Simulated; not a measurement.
**HF/3-21G run of C6H10 (SMILES C#CC(C)(C)C)**

What is the energy change on altering one bond length of C6H10 at HF/3-21G? 

The results are computed with an electronic-structure code.

25 further runs of the same task are left out: 2 that didn't finish, 23 set aside as unsound or not needed. Runs told in other sessions of the task aren't counted.

## (1) The molecule

C6H10: 16 atoms, total charge 0, spin state singlet. As SMILES, `C#CC(C)(C)C`. The shape is that of a PBE0-D4/def2-TZVP optimisation.

Bond lengths: C1–C2 1.201 Å, C2–C3 1.463 Å, C3–C4 1.532 Å, C3–C5 1.532 Å, C3–C6 1.532 Å, C1–H7 1.064 Å, C4–H8 1.093 Å, C4–H9 1.092 Å, C4–H10 1.092 Å, C5–H11 1.092 Å, C5–H12 1.093 Å, C5–H13 1.092 Å, C6–H14 1.092 Å, C6–H15 1.093 Å, C6–H16 1.092 Å. Some angles: C1–C2–C3 180.0°, C2–C3–C4 109.1°, C2–C3–C5 109.2°, C2–C3–C6 109.2°, C4–C3–C5 109.8°, C4–C3–C6 109.8°, C5–C3–C6 109.8°, C2–C1–H7 180.0°, C3–C4–H8 109.8°, C3–C4–H9 110.9°.

## (2) A single-point energy at HF/3-21G

File input.yaml:

```yaml
basis:
  gaussian: {orbitals: 3-21G.json}
crystal:
  periodic: [false, false, false]
  atoms:
    - {symbol: C, position_ang: [0.396240, 1.604510, -2.037340]}
    - {symbol: C, position_ang: [0.214510, 0.869470, -1.104970]}
    - {symbol: C, position_ang: [-0.006300, -0.025180, 0.031540]}
    - {symbol: C, position_ang: [0.665170, 0.566760, 1.274710]}
    - {symbol: C, position_ang: [0.600540, -1.396310, -0.282170]}
    - {symbol: C, position_ang: [-1.512090, -0.168100, 0.274130]}
    - {symbol: H, position_ang: [0.557260, 2.255720, -2.863270]}
    - {symbol: H, position_ang: [0.506810, -0.093780, 2.131360]}
    - {symbol: H, position_ang: [0.248720, 1.547370, 1.512350]}
    - {symbol: H, position_ang: [1.739640, 0.680710, 1.119720]}
    - {symbol: H, position_ang: [0.137440, -1.833360, -1.168750]}
    - {symbol: H, position_ang: [0.441530, -2.073540, 0.561230]}
    - {symbol: H, position_ang: [1.673960, -1.314840, -0.462780]}
    - {symbol: H, position_ang: [-2.009940, -0.584870, -0.603340]}
    - {symbol: H, position_ang: [-1.689060, -0.834960, 1.122200]}
    - {symbol: H, position_ang: [-1.964410, 0.800390, 0.495360]}
hamiltonian: {xc: hf}
accuracy: high
output: {orbitals: {seedname: orbitals}}
```

The basis set 3-21G is read from a file made from the Basis Set Exchange's data (not shown).

Command:

```bash
$ dft run input.yaml --threads 1 --pin off --max-ram 3480MiB --events-out events.jsonl --progress --plain --runs-dir runs
```

The log of the run:

```text
Warning: RAYON_NUM_THREADS=1 ignored (pool sized by the plan → 1); use --threads N
Functional definition: HF
  name "HF"
  exchange = exact_x
  correlation = 0
1856 factors; integrals over basis functions are off by at most 3.4e-9 eV
mean field evaluation 1: about -6301.5229 eV, gradient 2.9e1 eV
mean field evaluation 2: about -6302.1688 eV, gradient 2.8e1 eV
mean field evaluation 4: about -6304.5186 eV, gradient 2.2e0 eV
mean field evaluation 8: about -6304.5319 eV, gradient 1.4e-1 eV
mean field evaluation 16: about -6304.5319 eV, gradient 3.9e-8 eV
mean field -6304.53193025 eV, -231.6872750714 hartree, gradient 3.9e-8 eV, S^2 0.000000; 0 other end points of the search recorded, 0 dependent functions left out
reference -6304.53193025 eV, -231.6872750714 hartree; 23, 23 occupied and 51, 51 virtual orbitals, 1856 factors
Total energy: -6304.53193025 eV, -231.6872750714 hartree
```

Run time: 1.1 s. Hardware: 1 thread of Intel Xeon 6975P-C (Granite Rapids), shared host; peak memory 0.21 GiB.

## (3) The distorted shape at the same level

File job.yaml:

```yaml
basis:
  gaussian: {orbitals: 3-21G.json}
crystal:
  periodic: [false, false, false]
  atoms:
    - {symbol: C, position_ang: [0.572892, 2.320247, -2.946570]}
    - {symbol: C, position_ang: [0.391162, 1.585207, -2.014200]}
    - {symbol: C, position_ang: [-0.006300, -0.025180, 0.031540]}
    - {symbol: C, position_ang: [0.665170, 0.566760, 1.274710]}
    - {symbol: C, position_ang: [0.600540, -1.396310, -0.282170]}
    - {symbol: C, position_ang: [-1.512090, -0.168100, 0.274130]}
    - {symbol: H, position_ang: [0.733912, 2.971457, -3.772500]}
    - {symbol: H, position_ang: [0.506810, -0.093780, 2.131360]}
    - {symbol: H, position_ang: [0.248720, 1.547370, 1.512350]}
    - {symbol: H, position_ang: [1.739640, 0.680710, 1.119720]}
    - {symbol: H, position_ang: [0.137440, -1.833360, -1.168750]}
    - {symbol: H, position_ang: [0.441530, -2.073540, 0.561230]}
    - {symbol: H, position_ang: [1.673960, -1.314840, -0.462780]}
    - {symbol: H, position_ang: [-2.009940, -0.584870, -0.603340]}
    - {symbol: H, position_ang: [-1.689060, -0.834960, 1.122200]}
    - {symbol: H, position_ang: [-1.964410, 0.800390, 0.495360]}
hamiltonian: {xc: hf}
accuracy: high
output: {orbitals: {seedname: orbitals}}
```

The basis set 3-21G is read from a file made from the Basis Set Exchange's data (not shown).

Command:

```bash
$ dft run job.yaml --threads 1 --pin off --max-ram 3480MiB --events-out events.jsonl --progress --plain --runs-dir runs
```

The log of the run:

```text
Warning: RAYON_NUM_THREADS=1 ignored (pool sized by the plan → 1); use --threads N
Functional definition: HF
  name "HF"
  exchange = exact_x
  correlation = 0
1836 factors; integrals over basis functions are off by at most 1.3e-8 eV
mean field evaluation 1: about -6295.3262 eV, gradient 3.4e1 eV
mean field evaluation 2: about -6295.8768 eV, gradient 3.3e1 eV
mean field evaluation 4: about -6299.5154 eV, gradient 5.4e0 eV
mean field evaluation 8: about -6299.6240 eV, gradient 5.5e-1 eV
mean field evaluation 16: about -6299.6252 eV, gradient 1.5e-8 eV
mean field -6299.62522624 eV, -231.5069570250 hartree, gradient 5.1e-8 eV, S^2 0.000000; 0 other end points of the search recorded, 0 dependent functions left out
reference -6299.62522624 eV, -231.5069570250 hartree; 23, 23 occupied and 51, 51 virtual orbitals, 1836 factors
Total energy: -6299.62522624 eV, -231.5069570250 hartree
```

It took 1 s on 1 thread of Intel Xeon 6975P-C (Granite Rapids), shared host; peak memory 0.21 GiB.

## (4) What came out

Level: HF/3-21G.

```
                                                         quantity          value
                                        first shape: total energy  -231.68728 Eh
                                         first shape: HOMO energy      -10.27 eV
                                         first shape: LUMO energy        6.30 eV
                                       first shape: HOMO–LUMO gap       16.58 eV
                                    distorted shape: total energy  -231.50696 Eh
                                     distorted shape: HOMO energy       -9.01 eV
                                     distorted shape: LUMO energy        1.15 eV
                                   distorted shape: HOMO–LUMO gap       10.16 eV
energy change with the C2–C3 bond stretched from 1.463 to 2.634 Å       4.907 eV
```

What this shows: One bond (distorted shape) is far stretched, which a spin-restricted single reference describes badly; a broken-symmetry solution may lie lower. With the C2–C3 bond stretched from 1.463 to 2.634 Å the energy rises by 4.91 eV (113 kcal/mol). The first shape isn't relaxed at this level, so the change isn't measured from a minimum. A restricted reference can't describe the breaking bond well at this length.
